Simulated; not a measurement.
Born–Oppenheimer molecular dynamics of H$_{4}$OSi (6 atoms, charge 0, multiplicity 1). It starts from a rough guess of a transition structure, not a stationary point.

These are results of an electronic-structure code, UHF/def2-SVP, not measurements.

| Property | Result |
| --- | --- |
| ensemble | NVE (velocity Verlet) |
| time step | 0.5 fs |
| steps asked | 150 |
| starting velocities drawn for | 600 K |
| seed | 688830 |

Frames 5 fs apart, positions in Å, forces in eV/Å.

Velocities at 5.0 fs (Å/ps):

```
Si -2.73 0.24 -2.80
H 82.71 -45.08 84.47
O -2.21 1.00 -0.88
H 2.79 -22.82 25.16
H 26.90 16.34 26.52
H -1.33 28.93 -43.99
```

```xyz
6
Properties=species:S:1:pos:R:3:forces:R:3 time_fs=5.0 energy_less_start_eV=-0.855 T=2240
Si -0.607 0.494 -0.538 -1.06 0.73 -1.22
H 1.045 0.087 -0.357 2.45 -0.72 0.85
O 1.149 -0.283 0.569 -0.72 1.35 -0.77
H -1.483 -0.681 -0.350 -0.39 -0.13 0.60
H -0.984 1.538 0.436 -0.40 -0.17 0.55
H 1.239 -1.203 0.438 0.12 -1.06 -0.02
6
Properties=species:S:1:pos:R:3:forces:R:3 time_fs=10.0 energy_less_start_eV=-1.041 T=2613
Si -0.624 0.498 -0.555 -0.37 0.07 0.51
H 1.700 0.070 -0.303 -2.44 -0.95 4.73
O 1.133 -0.283 0.584 3.24 -0.63 -6.38
H -1.481 -0.756 -0.157 0.37 0.93 0.20
H -0.885 1.546 0.585 -0.15 -0.98 -0.54
H 1.232 -1.226 0.288 -0.66 1.55 1.47
6
Properties=species:S:1:pos:R:3:forces:R:3 time_fs=15.0 energy_less_start_eV=-1.971 T=4383
Si -0.645 0.503 -0.570 0.03 -0.23 0.42
H 1.976 0.025 0.235 0.61 0.30 -0.23
O 1.151 -0.285 0.551 -0.80 1.05 0.13
H -1.412 -0.652 0.087 0.18 0.04 -0.24
H -0.827 1.364 0.643 -0.11 0.35 0.00
H 1.127 -1.196 0.385 0.09 -1.51 -0.08
6
Properties=species:S:1:pos:R:3:forces:R:3 time_fs=20.0 energy_less_start_eV=-0.813 T=2178
Si -0.666 0.506 -0.581 0.18 0.06 0.60
H 2.180 -0.061 1.017 -5.82 -1.15 -3.03
O 1.171 -0.284 0.497 5.57 0.41 2.65
H -1.307 -0.543 0.281 -0.25 -0.89 -0.43
H -0.791 1.258 0.695 0.00 1.16 0.03
H 1.055 -1.232 0.527 0.32 0.41 0.18
6
Properties=species:S:1:pos:R:3:forces:R:3 time_fs=25.0 energy_less_start_eV=-1.163 T=2868
Si -0.686 0.510 -0.586 -0.14 0.00 2.24
H 1.607 -0.229 1.250 3.48 2.83 6.38
O 1.238 -0.286 0.473 -2.77 -3.57 -4.82
H -1.244 -0.601 0.362 -0.08 0.05 -0.87
H -0.757 1.388 0.726 0.03 0.07 -1.07
H 1.017 -1.210 0.689 -0.52 0.62 -1.86
6
Properties=species:S:1:pos:R:3:forces:R:3 time_fs=30.0 energy_less_start_eV=-0.868 T=2283
Si -0.707 0.514 -0.575 0.36 -0.01 0.10
H 1.089 -0.028 1.577 1.54 -1.12 -6.27
O 1.308 -0.314 0.460 -1.67 2.34 6.63
H -1.206 -0.667 0.266 -0.15 0.26 0.02
H -0.720 1.551 0.548 -0.09 -0.27 -0.03
H 0.916 -1.160 0.528 0.01 -1.20 -0.45
6
Properties=species:S:1:pos:R:3:forces:R:3 time_fs=35.0 energy_less_start_eV=-0.995 T=2522
Si -0.725 0.517 -0.562 -0.27 0.29 -2.50
H 0.803 0.110 1.006 -3.67 2.97 4.51
O 1.358 -0.336 0.511 2.92 -4.52 -4.70
H -1.205 -0.682 0.171 -0.18 0.03 0.83
H -0.696 1.668 0.363 0.00 -0.08 0.96
H 0.894 -1.151 0.224 1.19 1.31 0.90
6
Properties=species:S:1:pos:R:3:forces:R:3 time_fs=40.0 energy_less_start_eV=-0.419 T=1411
Si -0.745 0.523 -0.569 -1.12 0.48 -1.89
H 0.554 0.260 0.778 4.70 -2.98 0.42
O 1.402 -0.367 0.545 -4.00 2.86 0.52
H -1.244 -0.665 0.244 0.03 0.63 0.34
H -0.678 1.737 0.372 0.00 -0.86 0.26
H 1.027 -1.066 0.019 0.39 -0.13 0.35
6
Properties=species:S:1:pos:R:3:forces:R:3 time_fs=45.0 energy_less_start_eV=-0.911 T=2344
Si -0.774 0.533 -0.591 -1.09 0.07 -0.58
H 0.671 0.241 0.743 2.61 -2.07 0.38
O 1.433 -0.389 0.578 -1.11 3.02 1.60
H -1.277 -0.521 0.396 0.03 0.26 -0.27
H -0.658 1.634 0.449 0.14 -0.16 -0.06
H 1.238 -1.006 -0.077 -0.58 -1.11 -1.07
6
Properties=species:S:1:pos:R:3:forces:R:3 time_fs=50.0 energy_less_start_eV=-0.859 T=2226
Si -0.812 0.544 -0.618 -0.48 0.10 0.26
H 0.831 0.169 0.875 -2.22 1.34 0.49
O 1.477 -0.409 0.614 3.25 -3.35 -2.35
H -1.311 -0.331 0.495 -0.32 -0.73 -0.36
H -0.602 1.500 0.519 0.33 0.76 -0.27
H 1.402 -0.979 -0.197 -0.57 1.87 2.23
6
Properties=species:S:1:pos:R:3:forces:R:3 time_fs=55.0 energy_less_start_eV=-0.530 T=1626
Si -0.854 0.555 -0.643 -0.13 0.39 1.35
H 0.765 0.185 1.101 3.96 -3.50 -2.84
O 1.554 -0.445 0.643 -2.89 3.36 3.57
H -1.412 -0.283 0.503 -0.22 -0.42 -0.60
H -0.474 1.515 0.519 0.01 0.22 -0.87
H 1.392 -0.798 -0.206 -0.73 -0.05 -0.60
6
Properties=species:S:1:pos:R:3:forces:R:3 time_fs=60.0 energy_less_start_eV=-0.868 T=2277
Si -0.897 0.570 -0.657 -0.34 0.23 0.34
H 0.972 -0.087 1.054 -7.03 4.39 5.00
O 1.624 -0.467 0.689 6.80 -4.14 -4.27
H -1.559 -0.331 0.379 0.11 0.15 -0.24
H -0.339 1.585 0.333 -0.19 -0.13 -0.28
H 1.298 -0.612 -0.181 0.64 -0.50 -0.55
```

Of the whole run (75 fs, mean temperature of the second half 1973 K): The conserved energy stayed within 3.8 meV per atom of its start (net change -1.7 meV per atom), so there is no drift, though single steps change it by up to 25 meV in the whole system, a sign of fast motions only just resolved. The system heated up, since it started high on the potential surface and ran downhill. A run of 0.075 ps of so small a system gives no equilibrium averages.

Time of the run: 48 s on 1 thread of Arm Neoverse V2 (shared host), peak memory 0.094 GiB.
